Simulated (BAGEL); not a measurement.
# SiH2 (SMILES [SiH2]): FCI/6-31G(d) (density fitting with qzvpp-jkfit, spherical functions)

What is the vertical ionisation energy of SiH2 at FCI/6-31G* (density fitting with qzvpp-jkfit, spherical functions)? 

Program for the calculation: BAGEL 1.2.2.

5 further runs of the same task are left out: 5 set aside as unsound or not needed.

### Step 1. Starting point

SiH2: 3 atoms, total charge 0, spin state singlet. As SMILES, `[SiH2]`. The shape is that of a PBE0-D4/def2-TZVP optimisation.

Bond lengths: Si1–H2 1.525 Å, Si1–H3 1.525 Å. Angles: H2–Si1–H3 91.2°.

### Step 2. A single-point energy at FCI/6-31G(d) (density fitting with qzvpp-jkfit, spherical functions)

Input file calc.json:

```json
{ "bagel": [

{
  "title": "molecule",
  "basis": "6-31gs.json",
  "df_basis": "qzvpp-jkfit",
  "angstrom": true,
  "geometry": [
    { "atom": "Si", "xyz": [   -0.491200,    0.468600,   -0.213600 ] },
    { "atom": "H", "xyz": [    0.840300,    0.578600,    0.522500 ] },
    { "atom": "H", "xyz": [   -0.349100,   -1.047200,   -0.308900 ] }
  ]
},
{
  "title": "hf",
  "charge": 0
},
{
  "title": "fci",
  "nstate": 1,
  "charge": 0,
  "ncore": 5
}

]}
```

The basis set 6-31G* is read from a file made from the Basis Set Exchange's data (not shown).

Run with:

```bash
BAGEL_NUM_THREADS=1 BAGEL calc.json > calc.out
```

Log:

```text
* using 1 threads per process

  ===============================================================
  ===============================================================

  *** Geometry ***

  { "atom" : "Si", "xyz" : [     -0.928233,      0.885526,     -0.403646 ] },
  { "atom" : "H", "xyz" : [      1.587937,      1.093396,      0.987382 ] },
  { "atom" : "H", "xyz" : [     -0.659703,     -1.978921,     -0.583736 ] },

  Number of auxiliary basis functions:      164

  Since a DF basis is specified, we compute 2- and 3-index integrals:
    o Being stored without compression. Storage requirement is 0.001 GB

  Number of basis functions:       22
  Number of electrons      :       16

    * METHOD: MOLECULE                             0.02

  *** RHF ***

  === Nuclear Repulsion ===
     9.9562460366

      * DIIS with orbital gradients will be used.

  === RHF iteration (6-31gs.json) ===
      0       -289.98447507          0.01037905           0.00
      1       -289.99740078          0.00282837           0.00
      2       -289.99855759          0.00041510           0.00
      3       -289.99859948          0.00009797           0.00
      4       -289.99860264          0.00001560           0.00
      5       -289.99860270          0.00000103           0.00
      6       -289.99860270          0.00000012           0.00
      7       -289.99860270          0.00000003           0.00
      8       -289.99860270          0.00000000           0.00
    * SCF iteration converged.

    * Permanent dipole moment:
           (   -0.107581,     0.102596,    -0.046786) a.u.

    * METHOD: HF                                   0.04

  ---------------------------
        FCI calculation
  ---------------------------

  Performs exactly the same way as Knowles & Handy 1984 CPL

  o alpha-beta strings
      length:          1360
  o size of the space
      determinant space:  462400
      spin-adapted space: 138720

  o single displacement lists (alpha)
      length:         30600
  o single displacement lists (beta)
      length:         30600
 Constructing space of all determinants that can formed by removing 1 electron from 3 alpha and 3 beta electrons.

 Space is made up of 4 determinants.
  o forming links

     guess   0:   closed 111..............    open .................

  === FCI iteration ===

      0  0      -289.99860270     5.49e-04      0.46
      1  0      -290.08366877     1.97e-04      0.45
      2  0      -290.09174708     6.61e-05      0.48
      3  0      -290.09271358     2.39e-05      0.46
      4  0      -290.09284046     8.85e-06      0.46
      5  0      -290.09285550     3.10e-06      0.45
      6  0      -290.09285726     1.15e-06      0.46
      7  0      -290.09285752     4.50e-07      0.46
      8  0      -290.09285756     1.94e-07      0.46
      9  0      -290.09285757     7.87e-08      0.46
     10  0      -290.09285757     2.72e-08      0.47
     11  0      -290.09285757     9.20e-09      0.47
     12  0      -290.09285757     3.01e-09      0.46
     13  0      -290.09285757     9.76e-10      0.47
     14  0      -290.09285757     3.07e-10      0.46
     15  0 *    -290.09285757     9.64e-11      0.38

     * ci vector, state   0, <S^2> = 0.0000
       222..............    -0.9561540467
       22.2.............     0.1100860113
       22..2............     0.0697451479

    * METHOD: FCI                                  7.65

  ===============================================================
```

It took 8.1 s on 1 thread of Arm Neoverse V1, shared host; peak memory 0.28 GiB.

### Step 3. The doublet cation at the same level

Input file fci.json:

```json
{ "bagel": [

{
  "title": "molecule",
  "basis": "6-31gs.json",
  "df_basis": "qzvpp-jkfit",
  "angstrom": true,
  "geometry": [
    { "atom": "Si", "xyz": [      -0.491200,       0.468600,      -0.213600 ] },
    { "atom": "H", "xyz": [       0.840300,       0.578600,       0.522500 ] },
    { "atom": "H", "xyz": [      -0.349100,      -1.047200,      -0.308900 ] }
  ]
},

{
  "title": "hf",
  "charge": 2
},

{
  "title": "fci",
  "nstate": 1,
  "charge": 1,
  "ncore": 5,
  "nspin": 1
}

]}
```

The basis set 6-31G* is read from a file made from the Basis Set Exchange's data (not shown).

Run with:

```bash
BAGEL_NUM_THREADS=1 BAGEL fci.json > fci.out
```

Log:

```text
* using 1 threads per process

  ===============================================================
  ===============================================================

  *** Geometry ***

  { "atom" : "Si", "xyz" : [     -0.928233,      0.885526,     -0.403646 ] },
  { "atom" : "H", "xyz" : [      1.587937,      1.093396,      0.987382 ] },
  { "atom" : "H", "xyz" : [     -0.659703,     -1.978921,     -0.583736 ] },

  Number of auxiliary basis functions:      164

  Since a DF basis is specified, we compute 2- and 3-index integrals:
    o Being stored without compression. Storage requirement is 0.001 GB

  Number of basis functions:       22
  Number of electrons      :       16

    * METHOD: MOLECULE                             0.02

  *** RHF ***

  === Nuclear Repulsion ===
     9.9562460366

      * DIIS with orbital gradients will be used.

  === RHF iteration (6-31gs.json) ===
      0       -288.93105405          0.02339068           0.00
      1       -289.00661764          0.00414870           0.00
      2       -289.00833575          0.00071168           0.00
      3       -289.00839374          0.00014843           0.00
      4       -289.00839605          0.00003711           0.00
      5       -289.00839619          0.00000520           0.00
      6       -289.00839620          0.00000040           0.00
      7       -289.00839620          0.00000003           0.00
      8       -289.00839620          0.00000000           0.00
    * SCF iteration converged.

    * Permanent dipole moment:
           (    0.343133,    -0.327322,     0.149215) a.u.

    * METHOD: HF                                   0.04

  ---------------------------
        FCI calculation
  ---------------------------

  Performs exactly the same way as Knowles & Handy 1984 CPL

  o alpha-beta strings
      length:           816
  o size of the space
      determinant space:  92480
      spin-adapted space: 52020

  o single displacement lists (alpha)
      length:         30600
  o single displacement lists (beta)
      length:          4352
 Constructing space of all determinants that can formed by removing 1 electron from 3 alpha and 2 beta electrons.

 Space is made up of 4 determinants.
  o forming links

     guess   0:   closed 11...............    open ..1..............

  === FCI iteration ===

      0  0      -289.66673767     1.20e-03      0.07
      1  0      -289.74790735     4.77e-04      0.07
      2  0      -289.75781597     1.63e-04      0.07
      3  0      -289.75886640     5.48e-05      0.07
      4  0      -289.75898994     1.88e-05      0.07
      5  0      -289.75900407     6.09e-06      0.07
      6  0      -289.75900567     2.25e-06      0.07
      7  0      -289.75900589     8.40e-07      0.07
      8  0      -289.75900593     3.14e-07      0.07
      9  0      -289.75900593     1.10e-07      0.07
     10  0      -289.75900593     3.45e-08      0.07
     11  0      -289.75900593     9.83e-09      0.07
     12  0      -289.75900593     3.02e-09      0.07
     13  0      -289.75900593     1.05e-09      0.07
     14  0      -289.75900593     4.10e-10      0.07
     15  0      -289.75900593     1.57e-10      0.07
     16  0 *    -289.75900593     5.25e-11      0.06

     * ci vector, state   0, <S^2> = 0.7500
       22a..............    -0.9608382763
       2aa.....b........     0.0605316892
       2.a.2............    -0.0600270307
       2ba.....a........    -0.0598298210
       a22..............     0.0597681510
       .2a2.............    -0.0567194126
       ab2.a............    -0.0532406072

    * METHOD: FCI                                  1.29

  ===============================================================
```

It took 1.5 s on 1 thread of Arm Neoverse V1, shared host; peak memory 0.096 GiB.

### Step 4. What came out

At FCI/6-31G* (density fitting with qzvpp-jkfit, spherical functions), 5 core orbitals frozen:

| quantity | value |
| --- | --- |
| singlet SiH2: total energy | -290.09286 Eh |
| doublet cation: total energy | -289.75901 Eh |
| vertical ionisation energy (to the doublet cation) | 9.085 eV |

What this shows: Removing an electron at fixed nuclei costs 9.08 eV (209 kcal/mol).
